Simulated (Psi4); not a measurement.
**A workflow on C2H3FN (SMILES [N]=CCF)**

Wanted: a structure relaxation (UB3LYP-D3(BJ)/STO-3G), then vibrational wavenumbers of C2H3FN. 

Program for the calculation: Psi4 1.11.

### 1 The system as given

The species is C2H3FN (7 atoms), meant as a doublet with charge 0. As SMILES, `[N]=CCF`. The shape is that of a GFN2-xTB optimisation. The run starts from this shape.

Bond lengths: N1–C2 1.215 Å, C2–C3 1.537 Å, C3–F4 1.362 Å, C2–H5 1.099 Å, C3–H6 1.093 Å, C3–H7 1.096 Å. Angles: N1–C2–C3 126.3°, C2–C3–F4 109.8°, N1–C2–H5 121.6°, C3–C2–H5 112.1°, C2–C3–H6 111.2°, C2–C3–H7 109.1°, F4–C3–H6 107.5°, F4–C3–H7 107.6°, H6–C3–H7 111.4°.

### 2 A structure relaxation at UB3LYP-D3(BJ)/STO-3G (density fitting) (run 1)

calc.in reads:

```
memory 1600 MB

molecule {
  0 2
  N
  C 1 1.214983
  C 2 1.536864 1 126.29121
  F 3 1.362282 2 109.82933 1 -64.77236
  H 2 1.098656 1 121.64627 3 -178.96765
  H 3 1.092691 4 107.50313 2 121.17558
  H 3 1.0955 6 111.44632 4 -117.67535
  units angstrom
  symmetry c1
}

set {
  reference    uks
  geom_maxiter 60
}

E, wfn = optimize("b3lyp-d3bj2b/STO-3G", return_wfn=True)
```

Launch:

```
psi4 calc.in calc.out -n 1
```

calc.out:

```text
Psi4 1.11 release

gradient() will perform analytic gradient computation.

   => Loading Basis Set <=

    Name: STO-3G
    Role: ORBITAL
    Keyword: BASIS

   => B3LYP-D3(BJ): Empirical Dispersion <=

        s6 =       1.000000
        s8 =       1.988900
        a1 =       0.398100
        a2 =       4.421100

         ---------------------------------------------------------
                                   SCF
                              UKS Reference
                        1 Threads,   1525 MiB Core
         ---------------------------------------------------------

  ==> Geometry <==

    Molecular point group: c1
    Full point group: C1

    Geometry (in Angstrom), charge = 0, multiplicity = 2:

       Center              X                  Y                   Z               Mass
    ------------   -----------------  -----------------  -----------------  -----------------
         N            0.352240292487     0.892142409192    -1.401584243579    14.003074004430
         C            0.352240292487     0.892142409192    -0.186601243579    12.000000000000
         C            0.352240292487    -0.346599322970     0.723052468278    12.000000000000
         F           -0.807039951258    -1.042360473403     0.556325189360    18.998403162730
         H            0.335389241841     1.827280297671     0.389834509961     1.007825032230
         H            0.417428010072    -0.064223419186     1.776612163748     1.007825032230
         H            1.178327934459    -1.005056950822     0.432995559888     1.007825032230

  Running in c1 symmetry.

  Rotational constants: A =      0.75995  B =      0.18296  C =      0.16090 [cm^-1]
  Rotational constants: A =  22782.83979  B =   5484.93494  C =   4823.56632 [MHz]
  Nuclear repulsion =  108.276449028918890

  Charge       = 0
  Multiplicity = 2
  Electrons    = 31
  Nalpha       = 16
  Nbeta        = 15

  ==> Algorithm <==

  SCF Algorithm Type is DF.
  DIIS enabled.
  MOM disabled.
  Fractional occupation disabled.
  Guess Type is SAD.
  Energy threshold   = 1.00e-08
  Density threshold  = 1.00e-08
  Integral threshold = 1.00e-12

  ==> Primary Basis <==

  Basis Set: STO-3G
    Blend: STO-3G
    Number of shells: 15
    Number of basis functions: 23
    Number of Cartesian functions: 23
    Spherical Harmonics?: true
    Max angular momentum: 1

  ==> DFT Potential <==

   => LibXC <=

    Version 7.1.2

   => Composite Functional: B3LYP-D3BJ2B <=

    B3LYP-d3bj2b Hyb-GGA Exchange-Correlation Functional

    Deriv               =              1
    GGA                 =           TRUE
    Meta                =          FALSE

    Exchange Hybrid     =           TRUE
    MP2 Hybrid          =          FALSE

   => Exchange Functionals <=

    0.0800   Slater exchange
    0.7200         Becke 88

   => Exact (HF) Exchange <=

    0.2000               HF

   => Correlation Functionals <=

    0.1900   Vosko, Wilk & Nusair (VWN5_RPA)
    0.8100   Lee, Yang & Parr

   => LibXC Density Thresholds  <==

    XC_HYB_GGA_XC_B3LYP:  1.00E-15

   => Molecular Quadrature <=

    Radial Scheme          =       TREUTLER
    Pruning Scheme         =           NONE
    Nuclear Scheme         =       TREUTLER

    Blocking Scheme        =         OCTREE
    BS radius alpha        =              1
    Pruning alpha          =              1
    Radial Points          =             75
    Spherical Points       =            302
    Total Points           =         149658
    Total Blocks           =           1190
    Max Points             =            256
    Max Functions          =             23
    Weights Tolerance      =       1.00E-15

   => Loading Basis Set <=

    Name: (STO-3G AUX)
    Role: JKFIT
    Keyword: DF_BASIS_SCF

  ==> Integral Setup <==

  DFHelper Memory: AOs need 0.002 GiB; user supplied 1.029 GiB.
  SCF_SUBTYPE=INCORE selected. In-core MEM_DF algorithm will be used.
  Using in-core AOs.

  ==> MemDFJK: Density-Fitted J/K Matrices <==

    J tasked:                   Yes
    K tasked:                   Yes
    wK tasked:                   No
    Memory [MiB]:              1053
    Algorithm:                 Core
    Schwarz Cutoff:           1E-12
    Mask sparsity (%):       1.1342
    Fitting Condition:        1E-10

   => Auxiliary Basis Set <=

  Basis Set: (STO-3G AUX)
    Blend: DEF2-UNIVERSAL-JKFIT
    Number of shells: 118
    Number of basis functions: 358
    Number of Cartesian functions: 424
    Spherical Harmonics?: true
    Max angular momentum: 4

  Cached 100.0% of DFT collocation blocks in 0.089 [GiB].

  Minimum eigenvalue in the overlap matrix is 1.8338909540E-01.
  Reciprocal condition number of the overlap matrix is 8.1679422840E-02.
    Using symmetric orthogonalization.

  ==> Pre-Iterations <==

  SCF Guess: Superposition of Atomic Densities via on-the-fly atomic UHF (no occupation information).

   -------------------------
    Irrep   Nso     Nmo
   -------------------------
     A         23      23
   -------------------------
    Total      23      23
   -------------------------

  ==> Iterations <==

                           Total Energy        Delta E     RMS |[F,P]|

[... 7 lines left out ...]
   @DF-UKS iter   7:  -229.37826421327753   -2.51012e-05   5.99848e-05 DIIS
[... 17 lines left out ...]
   @S^2 Observed:                7.602643818E-01
[... 51 lines left out ...]
    VV10 Nonlocal Energy =                  0.0000000000000000
[... 250 lines left out ...]
    Weights Tolerance      =       1.00E-15
[... 49 lines left out ...]
   @DF-UKS iter   8:  -229.39582451379752   -4.93608e-07   5.74952e-06 DIIS
[... 17 lines left out ...]
   @S   Expected:                5.000000000E-01
[... 19 lines left out ...]
    Total Energy =                       -229.3958246052052061
[... 227 lines left out ...]
                           Total Energy        Delta E     RMS |[F,P]|
[... 10 lines left out ...]
   @DF-UKS iter   9:  -229.39425448064463   -5.79303e-09   9.63654e-07 DIIS
[... 17 lines left out ...]
   @S   Observed:                5.000000000E-01
[... 42 lines left out ...]
 Dipole X            :         -2.8795063            3.2506964            0.3711901
[... 205 lines left out ...]
   @DF-UKS iter   0:  -229.40060907891504   -2.29401e+02   6.08065e-03
[... 9 lines left out ...]
   @DF-UKS iter  10:  -229.39475675409710   -7.76737e-09   2.54876e-07 DIIS
[... 24 lines left out ...]
  @DF-UKS Final Energy:  -229.39475675429676
[... 35 lines left out ...]
 Dipole Z            :         -0.6762411            1.3963266            0.7200855
[... 205 lines left out ...]
   @DF-UKS iter   2:  -229.39596027319112    6.55964e-05   6.75410e-04 ADIIS/DIIS
[... 9 lines left out ...]
   @DF-UKS iter  12:  -229.39611502052017   -2.84217e-13   2.51530e-09 DIIS
[... 27 lines left out ...]
    One-Electron Energy =                -521.8468537956413229
[... 127 lines left out ...]
	                                 ==> Convergence Check <==
[... 110 lines left out ...]
   @DF-UKS iter   4:  -229.39679579298701   -6.63898e-06   4.91913e-05 DIIS
[... 17 lines left out ...]
   @Spin Contamination Metric:   2.135030283E-02
[... 19 lines left out ...]
    DFT Exchange-Correlation Energy =     -23.6696915926957452
[... 132 lines left out ...]
	   Step    Total Energy     Delta E     Max Force     RMS Force      Max Disp      RMS Disp
[... 105 lines left out ...]
   @DF-UKS iter   6:  -229.39740987799394   -6.86913e-08   4.82548e-06 DIIS
[... 17 lines left out ...]
   @S   Expected:                5.000000000E-01
[... 19 lines left out ...]
    Total Energy =                       -229.3974099071952253
[... 227 lines left out ...]
                           Total Energy        Delta E     RMS |[F,P]|
[... 10 lines left out ...]
   @DF-UKS iter   9:  -229.39811641374476   -3.64591e-09   4.18560e-07 DIIS
[... 18 lines left out ...]
    Final Occupation by Irrep:
[... 41 lines left out ...]
 Dipole Y            :         -0.4885637            0.4325715           -0.0559922
[... 205 lines left out ...]
   @DF-UKS iter   1:  -229.39806099729310   -7.44617e-03   3.98116e-04 ADIIS/DIIS
[... 9 lines left out ...]
   @DF-UKS iter  11:  -229.39815303522815   -1.10276e-11   1.16699e-08 DIIS
[... 27 lines left out ...]
    Nuclear Repulsion Energy =            103.4393821203760524
[... 76 lines left out ...]
    Weights Tolerance      =       1.00E-15
[... 161 lines left out ...]
   @DF-UKS iter   3:  -229.39803910840277   -2.64066e-06   2.90396e-04 ADIIS/DIIS
[... 9 lines left out ...]
  Energy and wave function converged.
[... 27 lines left out ...]
    Two-Electron Energy =                 211.2060237259458688
[... 128 lines left out ...]
	Measures of convergence in internal coordinates in au.
[... 109 lines left out ...]
   @DF-UKS iter   5:  -229.39822903023435   -8.60270e-07   8.09267e-06 DIIS
[... 17 lines left out ...]
   @S^2 Observed:                7.702738800E-01
[... 19 lines left out ...]
    VV10 Nonlocal Energy =                  0.0000000000000000
[... 208 lines left out ...]
    Weights Tolerance      =       1.00E-15
[... 29 lines left out ...]
   @DF-UKS iter   8:  -229.39823478623975   -2.71712e-11   2.25238e-08 DIIS
[... 27 lines left out ...]
    Nuclear Repulsion Energy =            103.4814311126606015
[... 76 lines left out ...]
    Weights Tolerance      =       1.00E-15
[... 161 lines left out ...]
   @DF-UKS iter   3:  -229.39823504896549   -1.68759e-08   4.95760e-06 DIIS
[... 17 lines left out ...]
   @S   Expected:                5.000000000E-01
[... 51 lines left out ...]
    Total Energy =                       -229.3982350581763399
[... 1 line left out ...]
  UHF NO Occupations:
  HONO-2 :   14  A 1.9994336
  HONO-1 :   15  A 1.9910027
  HONO-0 :   16  A 1.0000000
  LUNO+0 :   17  A 0.0089973
  LUNO+1 :   18  A 0.0005664
  LUNO+2 :   19  A 0.0003925
  LUNO+3 :   20  A 0.0001918

Computation Completed

Properties will be evaluated at   0.000000,   0.000000,   0.000000 [a0]

Properties computed using the SCF density matrix

 Multipole Moments:

 ------------------------------------------------------------------------------------
     Multipole            Electronic (a.u.)      Nuclear  (a.u.)        Total (a.u.)
 ------------------------------------------------------------------------------------

 L = 1.  Multiply by 2.5417464519 to convert [e a0] to [Debye]
 Dipole X            :         -2.3184021            2.5824383            0.2640362
 Dipole Y            :         -0.3340676            0.2591948           -0.0748728
 Dipole Z            :          0.9431952           -0.3661520            0.5770432
 Magnitude           :                                                    0.6389835

 ------------------------------------------------------------------------------------

	total time  =          5 seconds =       0.08 minutes

         ------------------------------------------------------------
                                   SCF GRAD
         ------------------------------------------------------------

  ==> Geometry <==

    Molecular point group: c1
    Full point group: C1

    Geometry (in Angstrom), charge = 0, multiplicity = 2:

       Center              X                  Y                   Z               Mass
    ------------   -----------------  -----------------  -----------------  -----------------
         N            0.339909755074     0.744046041484    -1.743438361252    14.003074004430
         C            0.339909755074     0.744046041484    -0.439906052668    12.000000000000
         C            0.339909755074    -0.578627378113     0.411299790241    12.000000000000
         F           -0.784253851937    -0.633848409978     1.257003265510    18.998403162730
         H            0.327387672957     1.690120196428     0.142340703757     1.007825032230
         H            1.282725908747    -0.600187358788     1.015799699624     1.007825032230
         H            0.356453253571    -1.448971454135    -0.289222981335     1.007825032230

  Nuclear repulsion =  103.492945642074474

   => Molecular Quadrature <=

    Radial Scheme          =       TREUTLER
    Pruning Scheme         =           NONE
    Nuclear Scheme         =       TREUTLER

    Blocking Scheme        =         OCTREE
    BS radius alpha        =              1
    Pruning alpha          =              1
    Radial Points          =             75
    Spherical Points       =            302
    Total Points           =         149985
    Total Blocks           =           1194
    Max Points             =            256
    Max Functions          =             22
    Weights Tolerance      =       1.00E-15

  -Total Gradient:
     Atom            X                  Y                   Z
    ------   -----------------  -----------------  -----------------
       1        0.000034097395     0.000010913133    -0.000028093277
       2        0.000009395070    -0.000021166408     0.000033737520
       3        0.000008358921    -0.000001476281    -0.000006919453
       4       -0.000019769065    -0.000015821189    -0.000036055999
       5       -0.000002586144    -0.000016035547    -0.000007559434
       6        0.000000810010     0.000005352234    -0.000012823981
       7        0.000019409176     0.000021981725    -0.000018184843

	total time  =          1 seconds =       0.02 minutes

    			-----------------------------------------

    			 OPTKING 3.0: for geometry optimizations

    			        with contributions from

    			-----------------------------------------

	                            ===> Fragment 1 <==

	 Z (Atomic Numbers)          Masses                          Geom
	       7.000000            14.003074          0.64233634  1.40604324 -3.29462102
	       6.000000            12.000000          0.64233634  1.40604324 -0.83130196
	       6.000000            12.000000          0.64233634 -1.09344727  0.77724396
	       9.000000            18.998403         -1.48202499 -1.19779990  2.37539191
	       1.000000             1.007825          0.61867304  3.19386429  0.26898495
	       1.000000             1.007825          2.42400066 -1.13418973  1.91958323
	       1.000000             1.007825          0.67359903 -2.73815921 -0.54655222

	 - Coordinate -           - BOHR/RAD -       - ANG/DEG -
	 R(1,2)           =         2.463319           1.303532
	 R(2,3)           =         2.972351           1.572901
	 R(2,5)           =         2.099404           1.110957
[... 17 lines of this table left out ...]
	 D(5,2,3,7)       =        -3.138489        -179.822198

	        --- Internal Coordinate Step in ANG or DEG, aJ/ANG or AJ/DEG ---
	-------------------------------------------------------------------------------
	           Coordinate      Previous         Force          Change          New
	           ----------      --------        ------          ------        ------
	               R(1,2)       1.30353       -0.00018       -0.00002       1.30352
	               R(2,3)       1.57290        0.00027        0.00005       1.57295
	               R(2,5)       1.11096        0.00012        0.00002       1.11098
[... 17 lines of this table left out ...]
	           D(5,2,3,7)    -179.82220       -0.00000        0.01121    -179.81099
	-------------------------------------------------------------------------------

	                                 ==> Convergence Check <==

	Measures of convergence in internal coordinates in au.

	Criteria marked as inactive (o), active & met (*), and active & unmet ( ).

	----------------------------------------------------------------------------------------------
	   Step    Total Energy     Delta E     Max Force     RMS Force      Max Disp      RMS Disp
	----------------------------------------------------------------------------------------------
	  Convergence Criteria     1.00e-06 *    3.00e-04 *             o    1.20e-03 *             o
	----------------------------------------------------------------------------------------------
	    13    -229.39823506   -2.72e-07 *    3.32e-05 *    1.29e-05 o    4.33e-04 *    1.70e-04 o  ~
	----------------------------------------------------------------------------------------------

Next Geometry in Ang
	Fragment 1 (Ang)

	    N   0.3396753526   0.7440966919  -1.7434588103
	    C   0.3399476899   0.7440926531  -0.4399432660
	    C   0.3399446114  -0.5786399838   0.4112682604
	    F  -0.7842829361  -0.6338577877   1.2568939640
	    H   0.3275401531   1.6901709545   0.1423386692
	    H   1.2826434379  -0.6002126207   1.0159579310
	    H   0.3565739398  -1.4490722288  -0.2891806844

    Final optimized geometry and variables:
    Molecular point group: c1
    Full point group: C1

    Geometry (in Angstrom), charge = 0, multiplicity = 2:

    N
    C             1    1.303532
    C             2    1.572901      1  122.763287
    F             3    1.407838      2  110.981738      1 -121.217220
    H             2    1.110957      1  121.607339      3 -179.241687
    H             3    1.120173      4  110.313027      2  119.601569
    H             3    1.117365      6  108.111954      4 -121.505678

    Psi4 run time: 0:01:30.26

[set-up sections that repeat, and orbital energies of the middle runs, are left out above]
```

The script printed:

```text
Optimizer: Optimization complete!
```

Wall time 92 s (1 thread of Intel Xeon Platinum 8259CL at 2.50GHz (Skylake/Cascade Lake), shared host); peak memory 0.34 GiB.

Steps, from the record of the run:

```tsv
step	energy from the first frame kept (eV)	largest force (eV/Å)
0	0.0000	7.7116
1	-0.4777	1.0700
2	-0.4350	1.1881
3	-0.4486	1.9291
4	-0.4856	0.8780
5	-0.5042	0.2066
6	-0.5208	0.3844
7	-0.5400	0.1409
8	-0.5410	0.4204
9	-0.5388	0.4648
10	-0.5431	0.0238
11	-0.5433	0.0053
12	-0.5433	0.0023
```

After the run. Bond lengths: N1–C2 1.304 Å, C2–C3 1.573 Å, C3–F4 1.408 Å, C2–H5 1.111 Å, C3–H6 1.120 Å, C3–H7 1.117 Å. Angles: N1–C2–C3 122.8°, C2–C3–F4 111.0°, N1–C2–H5 121.6°, C3–C2–H5 115.6°, C2–C3–H6 108.0°, C2–C3–H7 108.4°, F4–C3–H6 110.3°, F4–C3–H7 111.0°, H6–C3–H7 108.1°.

(Continued in part 2 of 2.)
